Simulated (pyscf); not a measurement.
Single points on ωB97X-D3(BJ)/def2-SVP structures (PySCF, gas phase).

Task: For the elementary gas-phase step HO–Sn(OH)(OH)–OH + hydrogen (H₂) → water (H₂O) + HO–SnH(OH)–OH (singlet surface; O–Sn, H–H broken, H–O, H–Sn formed), what barrier and reaction energy does ωB97M-D3(BJ)/def2-TZVP give, measured from the separated reactants?

Result: ΔE‡ = 123.9 kJ/mol, ΔE = +2.1 kJ/mol. Zero-point energy shifts the barrier by +11.5 kJ/mol. It is a four-centre exchange, with an imaginary mode of 1404i cm⁻¹. On the product side the descent ends in an adduct with a O–Sn contact (not fully relaxed), 57.8 kJ/mol under the separated species and 173.3 kJ/mol under the saddle at ωB97X-D3(BJ)/def2-TZVP. What is counted as broken (O–Sn) persists as a longer contact in the product adduct; parting that adduct is a step of its own. At the saddle there is also a short H–Sn contact that neither side keeps. One saddle was located; it need not be the lowest between these sides. Elements past Kr carry the def2 core potentials, without spin-orbit coupling.
